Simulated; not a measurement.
BaAg2GeS4 (I-42m, No. 121), treated with r²SCAN (PAW).

Settings: plane-wave cutoff 560 eV, 8×8×8 k mesh, Fermi–Dirac smearing 0.01 eV, no spin polarisation, scalar-relativistic PAW data made under PBE.

Cell (measured lattice):

```cif
data_Ag2BaGeS4
_chemical_formula_sum 'Ge1 Ag2 S4 Ba1'
_space_group_name_H-M_alt 'P 1'
_space_group_IT_number 1
_cell_length_a 6.27526
_cell_length_b 6.27526
_cell_length_c 6.27526
_cell_angle_alpha 114.082
_cell_angle_beta 114.082
_cell_angle_gamma 100.598
loop_
_space_group_symop_operation_xyz
  'x, y, z'
loop_
_atom_site_label
_atom_site_type_symbol
_atom_site_fract_x
_atom_site_fract_y
_atom_site_fract_z
_atom_site_occupancy
Ge1 Ge 0.50000 0.50000 0.00000 1
Ag1 Ag 0.75000 0.25000 0.50000 1
Ag2 Ag 0.25000 0.75000 0.50000 1
S1 S 0.53230 0.53230 0.37660 1
S2 S 0.46770 0.84430 0.00000 1
S3 S 0.15570 0.15570 0.62340 1
S4 S 0.84430 0.46770 0.00000 1
Ba1 Ba 0.00000 0.00000 0.00000 1
```

Estimate the band gap, smallest direct gap on the k points sampled and Γ–Γ gap that the calculation returns.


- band gap: 1.04 eV
- smallest direct gap on the k points sampled: 1.48 eV
- Γ–Γ gap: 2.19 eV

Note: cell and atoms aren't relaxed at this level (largest force component 0.09 eV/Å, pressure 0.9 GPa).

Spin–orbit coupling is not included.

It cost roughly 2.2 core-minutes of CPU time.

The program is a code for electronic structure.
